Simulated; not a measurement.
# AlH + CH5N: a complex and its separated parts

Aim: how far the complex at one end of a reaction step lies below its separated, relaxed parts, level by level.

Method: PBE0-D4/def2-TZVP structures, single points in def2-TZVPP, no counterpoise correction; program: unnamed code, Gaussian basis.

Levels: SPW92, PBE-D4, BLYP-D4, r2SCAN-D4, B97M-V, PBE0-D4, B3LYP-D4, r2SCAN0-D4, BHLYP-D4, CAM-B3LYP-D4, wB97X-V, wB97M-V, B2PLYP, PBE-QIDH, RPA on PBE, Hartree-Fock, MP2, CCSD, CCSD(T).

Cores are frozen in the correlated methods. B3LYP uses VWN-RPA correlation. B2PLYP carries no dispersion term here.

56 further runs of the same task are left out: 56 set aside as unsound or not needed.

### 1 Where the work starts

The complex: 9 atoms, charge 0, spin multiplicity 1.

Atoms are counted from 1 here; the program's logs count them from 0.

Bond lengths: Al1–N2 2.187 Å, Al1–H5 1.679 Å, N2–C3 1.465 Å, N2–H4 1.016 Å, N2–H6 1.016 Å, C3–H7 1.093 Å, C3–H8 1.090 Å, C3–H9 1.090 Å. Angles: N2–Al1–H5 82.1°, Al1–N2–C3 117.7°, Al1–N2–H4 105.2°, Al1–N2–H6 105.2°, C3–N2–H4 111.3°, C3–N2–H6 111.3°, H4–N2–H6 105.2°, N2–C3–H7 112.9°, N2–C3–H8 108.9°, N2–C3–H9 108.9°, H7–C3–H8 109.3°, H7–C3–H9 109.3°, H8–C3–H9 107.4°.

As a file:

| atom | x (Å) | y (Å) | z (Å) |
| --- | --- | --- | --- |
| Al1 | -1.91317 | 0.80259 | -0.65098 |
| N2 | -0.18482 | -0.12946 | 0.31294 |
| C3 | 1.10556 | -0.04926 | -0.37623 |
| H4 | -0.45778 | -1.09492 | 0.47370 |
| H5 | -2.69376 | 0.22816 | 0.72003 |
| H6 | -0.13627 | 0.29054 | 1.23691 |
| H7 | 1.91331 | -0.53971 | 0.17345 |
| H8 | 1.35854 | 1.00008 | -0.52937 |
| H9 | 1.00840 | -0.50802 | -1.36045 |

Its parts: AlH holds atoms 1, 5; CH5N holds atoms 2, 3, 4, 6, 7, 8, 9. Each part counts its atoms afresh in its own runs.

### 2 Relaxing AlH alone

relax-a/in.yaml

```yaml
crystal:
  periodic: [false, false, false]
  atoms:
    - {symbol: Al, position_ang: [-1.913170, 0.802594, -0.650976]}
    - {symbol: H, position_ang: [-2.693761, 0.228157, 0.720029]}
basis:
  gaussian: {orbitals: def2-TZVP}
hamiltonian: {xc: pbe0, dispersion: d4}
relax: {f_tol: 0.005, max_steps: 200}
```

Run with:

```bash
dft run in.yaml --threads 2 --pin off --events-out ev --progress --plain --max-ram 4352MiB
```

The runs that follow: Relaxing CH5N alone; SPW92/def2-TZVPP; PBE-D4/def2-TZVPP; BLYP-D4/def2-TZVPP; r2SCAN-D4/def2-TZVPP; B97M-V/def2-TZVPP; PBE0-D4/def2-TZVPP; B3LYP-D4/def2-TZVPP; r2SCAN0-D4/def2-TZVPP; BHLYP-D4/def2-TZVPP; CAM-B3LYP-D4/def2-TZVPP; wB97X-V/def2-TZVPP; wB97M-V/def2-TZVPP; B2PLYP/def2-TZVPP; PBE-QIDH/def2-TZVPP; RPA on PBE/def2-TZVPP; CCSD(T)/def2-TZVPP; Vibrations of AlH; Vibrations of CH5N.

**Question.** What will these runs give? Wanted: complex less parts, CCSD(T)/def2-TZVPP; with zero-point energy; largest T1 diagnostic.

As calculated:

| quantity | value |
| --- | --- |
| complex less parts, CCSD(T)/def2-TZVPP | -0.753 eV |
| with zero-point energy | -0.644 eV |
| largest T1 diagnostic | 0.014 |

**Reading.** At CCSD(T) the complex lies 0.753 eV below its parts. Among the functionals B3LYP-D4 lands nearest to CCSD(T) (-0.003 eV) and SPW92 farthest (-0.344 eV). By rung, the mean size of the error is: LDA 0.344, GGA 0.059, meta-GGA 0.073, hybrid 0.058, range-separated hybrid 0.015, double hybrid 0.061 eV. PBE-D4 gives a relative energy 0.107 eV too low, outside chemical accuracy (1 kcal/mol, 0.043 eV). No counterpoise was applied, and triple zeta lacks some correlation, so the CCSD(T) reference has a basis error of its own, and close matches with it are partly luck. The restricted Hartree–Fock reference is unstable towards an unrestricted one at one or more of these structures.

Run times: 122 of the runs behind this (inputs of 2 to 9 atoms) took 0.1 to 82 s of wall time each (median 2.1 s), on 2 threads of Intel Xeon Platinum 8488C. Among them: BLYP-D4/def2-TZVPP (5 runs, 2 to 9 atoms), 0.85 to 1.6 s each; B3LYP-D4/def2-TZVPP (5 runs, 2 to 9 atoms), 0.6 to 2.2 s each; CAM-B3LYP-D4/def2-TZVPP (5 runs, 2 to 9 atoms), 0.8 to 3.1 s each; wB97M-V/def2-TZVPP (5 runs, 2 to 9 atoms), 1.1 to 6 s each; PBE0-D4/def2-TZVP relaxation (2 runs, 2 to 7 atoms), 2.4 to 8.5 s each; PBE0-D4/def2-TZVP vibrational analysis (5 runs, 2 to 9 atoms), 2.7 to 82 s each. The times give a sense of scale, and aren't a controlled comparison. The hosts were shared with other jobs. The program was a development build.
